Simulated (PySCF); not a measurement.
Compound: C5H8O.
SMILES: `O1[C@@H]2[C@H]1CCC2`

The closed-shell ground state was solved at several levels (PySCF, density fitting, gas phase, non-relativistic). One conformer (not necessarily the lowest) at the PBE0-D3(BJ)/def2-SVP geometry, without solvent, vibrations or thermal averaging.

```csv
level,basis functions,HOMO (eV),LUMO (eV),gap (eV),dipole (D)
PBE0/pcSseg-1,142,-7.57,1.53,9.10,2.00
B3LYP/pcJ-1,242,-7.28,1.24,8.52,1.99
B3LYP/def2-SVPD,187,-7.41,0.50,7.91,2.02
```

Q: What might KT3/pcSseg-2 (328 basis functions) give for the same quantities?

A: HOMO -6.18 eV, LUMO -0.20 eV, gap 5.98 eV, dipole 1.79 D.

Q: Over all these levels, which gives the widest orbital gap and which the narrowest?

A: PBE0/pcSseg-1 (global hybrid, 25 % exact exchange) has the widest, 9.10 eV, and KT3/pcSseg-2 (GGA) the narrowest, 5.98 eV. Functional and basis both differ between the two, so the spread mixes both effects.

Q: How far do the dipole and the HOMO energy spread over the levels?

A: The dipole runs from 1.79 to 2.02 D (mean 1.95 D) and the HOMO from -7.57 to -6.18 eV.

Wall time of the runs with 14 atoms in the input: PBE0/pcSseg-1 NMR shielding, 11 s; B3LYP/pcJ-1 indirect spin-spin coupling, 29 s; KT3/pcSseg-2 NMR shielding, 69 s; TDDFT B3LYP/def2-SVPD, 78 s. They ran on one thread of Arm Neoverse V1. The times give a sense of scale, and aren't a controlled comparison. The hosts were shared, so the times are rough.
